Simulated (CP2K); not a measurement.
# SiO (SMILES O=[Si]): PBE/TZV2P-MOLOPT-PBE-GTH (core potential)

Aim: the vertical ionisation energy of SiO at PBE/TZV2P-MOLOPT-PBE-GTH (core potential), from 2 runs. 

The results are computed with CP2K 2026.2.

3 further runs of the same task are left out: 1 that didn't finish, 2 set aside as unsound or not needed.

### Step 1. The system as given

SiO: 2 atoms, total charge 0, spin state singlet. As SMILES, `O=[Si]`. Geometry: relaxed at PBE0-D4/def2-TZVP.

Bond lengths: O1–Si2 1.509 Å.

### Step 2. The energy at PBE/TZV2P-MOLOPT-PBE-GTH (core potential)

Contents of gas.inp:

```
&GLOBAL
  PROJECT gas
  RUN_TYPE ENERGY
  PRINT_LEVEL MEDIUM
&END
&FORCE_EVAL
  METHOD QUICKSTEP
  &DFT
    BASIS_SET_FILE_NAME BASIS_MOLOPT_UZH
    POTENTIAL_FILE_NAME POTENTIAL_UZH
    CHARGE 0
    MULTIPLICITY 1
    ! Quickstep
    &QS
      METHOD GPW
      EPS_DEFAULT 1.0E-10
    &END
    ! real-space grids
    &MGRID
      CUTOFF 400
      REL_CUTOFF 50
      NGRIDS 4
    &END
    &POISSON
      PERIODIC NONE
      POISSON_SOLVER MULTIPOLE
    &END
    ! self-consistent field
    &SCF
      SCF_GUESS ATOMIC
      EPS_SCF 1.0E-06
      MAX_SCF 50
      &OT ON
        MINIMIZER CG
        PRECONDITIONER FULL_SINGLE_INVERSE
      &END
      &OUTER_SCF
        EPS_SCF 1.0E-06
        MAX_SCF 8
      &END
    &END
    ! functional
    &XC
      &XC_FUNCTIONAL PBE
      &END
    &END
    ! extra output
    &PRINT
      &MOMENTS
        PERIODIC F
        REFERENCE COM
        MAX_MOMENT 1
      &END
      &MO_CUBES
        NLUMO 5
        NHOMO -1
        WRITE_CUBE F
      &END
      &HIRSHFELD OFF
      &END
    &END
  &END
  &SUBSYS
    &CELL
      ABC [angstrom] 8.3 7.5 7.6
      PERIODIC NONE
    &END
    &COORD
      O     -0.640700     0.231500    -0.324000
      Si     0.640700    -0.231500     0.324000
    &END
    &TOPOLOGY
      &CENTER_COORDINATES
      &END
    &END
    &KIND O
      BASIS_SET TZV2P-MOLOPT-PBE-GTH-q6
      POTENTIAL GTH-PBE-q6
    &END
    &KIND Si
      BASIS_SET TZV2P-MOLOPT-PBE-GTH-q4
      POTENTIAL GTH-PBE-q4
    &END
  &END
&END
```

On the command line:

```console
$ OMP_NUM_THREADS=1 cp2k.psmp gas.inp > gas.out
```

What it wrote:

```text
CP2K| version string:                                       CP2K version 2026.2
[...]
 GLOBAL| Method name                                                        CP2K
[...]
 GLOBAL| Run type                                                         ENERGY
[...]
 DFT| Spin restricted Kohn-Sham (RKS) calculation                            RKS
 DFT| Multiplicity                                                             1
[...]
 DFT| Charge                                                                   0
[...]
 FUNCTIONAL| PBE:
 QS| Method:                                                                 GPW
[...]
 QS| Density cutoff [a.u.]:                                                200.0
[...]
 QS| Relative density cutoff [a.u.]:                                        25.0
[...]
                             - Atoms:                                          2
[...]
                             - Spherical basis functions:                     58
[...]
 Number of electrons:                                                         10
[...]
     1 OT CG       0.80E-01    0.6     0.18487389       -19.2663426311 -1.93E+01
[...]
    23 OT CG       0.12E+00    0.6     0.00000084       -19.9331734387 -3.38E-11
  *** SCF run converged in    23 steps ***
[...]
  Overlap energy of the core charge distribution:               0.00000012421679
  Self energy of the core charge distribution:                -51.80006510457203
  Core Hamiltonian energy:                                     13.88279411028589
  Hartree energy:                                              22.57553643594328
  Exchange-correlation energy:                                 -4.59143900453691
  Total energy:                                               -19.93317343866298
[...]
                     Mulliken Population Analysis
 #  Atom  Element  Kind  Atomic population                           Net charge
       1     O        1          6.538951                             -0.538951
       2     Si       2          3.461049                              0.538951
 # Total charge                             10.000000                  0.000000
[...]
  Dipole moment [Debye]
    X=  0.2414927E+01 Y= -0.8803029E+00 Z=  0.1230978E+01  Total=      2.8499323
[...]
 HOMO - LUMO gap [eV] :    4.657322
 ENERGY| Total FORCE_EVAL ( QS ) energy [hartree]            -19.933173438662976
[...]
```

Wall time 23 s (1 thread of Arm Neoverse V1, shared host); peak memory 0.46 GiB.

### Step 3. The doublet cation

Contents of mol.inp:

```
&GLOBAL
   PROJECT mol
   RUN_TYPE ENERGY
   PRINT_LEVEL MEDIUM
&END

&FORCE_EVAL
   METHOD Quickstep
   &DFT
      BASIS_SET_FILE_NAME BASIS_MOLOPT_UZH
      POTENTIAL_FILE_NAME POTENTIAL_UZH
      CHARGE 1
      MULTIPLICITY 2
      UKS T
      &QS
         METHOD GPW
         EPS_DEFAULT 1.0E-10
      &END
      &MGRID
         CUTOFF 400
         REL_CUTOFF 50
         NGRIDS 4
      &END
      &POISSON
         PERIODIC NONE
         POISSON_SOLVER MULTIPOLE
      &END
      &SCF
         SCF_GUESS ATOMIC
         EPS_SCF 1.0E-06
         MAX_SCF 50
         &OT
            MINIMIZER DIIS
            PRECONDITIONER FULL_ALL
         &END
         &OUTER_SCF
            EPS_SCF 1.0E-06
            MAX_SCF 8
         &END
      &END
      &XC
         &XC_FUNCTIONAL PBE
         &END
      &END
      &PRINT
         &MOMENTS
            PERIODIC F
            REFERENCE COM
            MAX_MOMENT 1
         &END
         &MO_CUBES
            NLUMO 1
            NHOMO -1
            WRITE_CUBE F
         &END
         &HIRSHFELD OFF
         &END
      &END
   &END
   &SUBSYS
      &CELL
         ABC 8.3 7.5 7.6
         PERIODIC NONE
      &END
      &COORD
         O     -0.640700     0.231500    -0.324000
         Si     0.640700    -0.231500     0.324000
      &END
      &TOPOLOGY
         &CENTER_COORDINATES
         &END
      &END
      &KIND O
         BASIS_SET TZV2P-MOLOPT-PBE-GTH-q6
         POTENTIAL GTH-PBE-q6
      &END
      &KIND Si
         BASIS_SET TZV2P-MOLOPT-PBE-GTH-q4
         POTENTIAL GTH-PBE-q4
      &END
   &END
&END
```

On the command line:

```console
$ OMP_NUM_THREADS=1 cp2k.psmp -i mol.inp -o mol.out
```

What it wrote:

```text
CP2K| version string:                                       CP2K version 2026.2
[...]
 GLOBAL| Method name                                                        CP2K
[...]
 GLOBAL| Run type                                                         ENERGY
[...]
 DFT| Spin unrestricted (spin-polarized) Kohn-Sham calculation               UKS
 DFT| Multiplicity                                                             2
[...]
 DFT| Charge                                                                   1
[...]
 FUNCTIONAL| PBE:
 QS| Method:                                                                 GPW
[...]
 QS| Density cutoff [a.u.]:                                                200.0
[...]
 QS| Relative density cutoff [a.u.]:                                        25.0
[...]
                             - Atoms:                                          2
[...]
                             - Spherical basis functions:                     58
[...]
 Number of electrons:                                                          5
[...]
     1 OT DIIS     0.15E+00    0.9     0.10561918       -18.3817812907 -1.84E+01
[...]
    35 OT DIIS     0.15E+00    0.9     0.00000098       -19.5217881579 -1.17E-09
  *** SCF run converged in    35 steps ***
[...]
  Overlap energy of the core charge distribution:               0.00000012421679
  Self energy of the core charge distribution:                -51.80006510457203
  Core Hamiltonian energy:                                     13.54000886299118
  Hartree energy:                                              23.03863442653433
  Exchange-correlation energy:                                 -4.30036646707826
  Total energy:                                               -19.52178815790799
[...]
                     Mulliken Population Analysis
 #  Atom  Element  Kind  Atomic population (alpha,beta) Net charge  Spin moment
       1     O        1         3.336475     2.814866    -0.151342     0.521609
       2     Si       2         1.663525     1.185134     1.151342     0.478391
 # Total charge and spin        5.000000     4.000000     1.000000     1.000000
[...]
  Dipole moment [Debye]
    X=  0.3640033E+01 Y= -0.1327850E+01 Z=  0.1856555E+01  Total=      4.2964896
[...]
 WARNING : did not converge in ot_eigensolver
 number of iterations          299  exceeded maximum
 current gradient / target gradient   4.2150483555966022E-005  /    1.0000000000000001E-005
[...]
 HOMO - LUMO gap [eV] :    1.251076
 ENERGY| Total FORCE_EVAL ( QS ) energy [hartree]            -19.521788157907991
[...]
```

Wall time 35 s (1 thread of Arm Neoverse V1, shared host); peak memory 0.56 GiB.

### Step 4. Outcome

At PBE/TZV2P-MOLOPT-PBE-GTH (core potential):

| quantity | value |
| --- | --- |
| singlet SiO: total energy | -19.93317 Eh |
| singlet SiO: dipole moment | 2.85 D |
| singlet SiO: HOMO energy | -7.35 eV |
| singlet SiO: LUMO energy | -2.69 eV |
| singlet SiO: HOMO–LUMO gap | 4.66 eV |
| doublet cation: total energy | -19.52179 Eh |
| doublet cation: HOMO energy (highest over α and β) | -16.26 eV |
| doublet cation: LUMO energy (lowest over α and β) | -15.01 eV |
| doublet cation: ⟨S²⟩ | 0.757 |
| vertical ionisation energy (to the doublet cation) | 11.194 eV |

The vertical ionisation energy comes to 11.19 eV (1080 kJ/mol). The negative HOMO energy of the first species, 7.35 eV, lies 3.84 eV below that difference.
